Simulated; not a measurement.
Input (BHLYP/def2-TZVPD):

Input:
```yaml
crystal:
  periodic: [false, false, false]
  atoms:
    - {symbol: C, position_ang: [-0.69272317, 0.11838624, -0.00471318]}
    - {symbol: N, position_ang: [0.69817852, -0.11549684, -0.01936428]}
    - {symbol: H, position_ang: [-1.22204869, -0.63877871, -0.58426364]}
    - {symbol: H, position_ang: [-0.91948182, 1.14289724, -0.30190122]}
    - {symbol: H, position_ang: [-1.04052385, 0.01034810, 1.04968316]}
    - {symbol: H, position_ang: [1.08188890, -1.05423543, -0.13393290]}
    - {symbol: H, position_ang: [1.36925485, 0.63792927, 0.13424367]}
basis:
  gaussian:
    orbitals: def2-TZVPD
hamiltonian:
  xc: {name: BHLYP}
total_charge: 1
magnetization: {spin_polarized: true, initial_magnetization: 1}
output: {forces: true}
```

Output:

```
WARN dft: RAYON_NUM_THREADS=1 ignored (pool sized by the plan → 1); use --threads N
Functional definition: BHLYP
integrals: 0.02 GiB planned
677 factors; their error is unknown
mean field: 0.39 GiB planned
mean field evaluation 1: about -2591.7423 eV, gradient 4.2e1 eV
mean field evaluation 2: about -2593.8952 eV, gradient 3.5e1 eV
mean field evaluation 4: about -2598.9647 eV, gradient 2.0e0 eV
mean field evaluation 8: about -2598.9907 eV, gradient 3.2e-2 eV
mean field evaluation 16: about -2598.9960 eV, gradient 7.8e-5 eV
mean field -2598.99598776 eV, -95.5113408875 hartree, gradient 7.8e-5 eV, S^2 0.757505; 0 other end points of the search recorded, 0 dependent functions left out
the calculation of the forces begins
reference -2598.99611174 eV, -95.5113454435 hartree; 9, 8 occupied and 110, 111 virtual orbitals, 677 factors
Total energy: -2598.99611174 eV, -95.5113454435 hartree
Atom 0 at    -0.692723     0.118386    -0.004713 Å, force    -0.500880     0.038876     0.291419 eV/Å
Atom 1 at     0.698179    -0.115497    -0.019364 Å, force     0.370231    -0.063096     0.001409 eV/Å
Atom 2 at    -1.222049    -0.638779    -0.584264 Å, force     0.191457     0.249561     0.080321 eV/Å
Atom 3 at    -0.919482     1.142897    -0.301901 Å, force     0.096455    -0.309862    -0.008337 eV/Å
Atom 4 at    -1.040524     0.010348     1.049683 Å, force     0.209704     0.021230    -0.358666 eV/Å
Atom 5 at     1.081889    -1.054235    -0.133933 Å, force    -0.133909     0.323566     0.043191 eV/Å
Atom 6 at     1.369255     0.637929     0.134244 Å, force    -0.233058    -0.260274    -0.049336 eV/Å
Dipole moment:     0.325800    -0.061510     0.039008 e Å
```
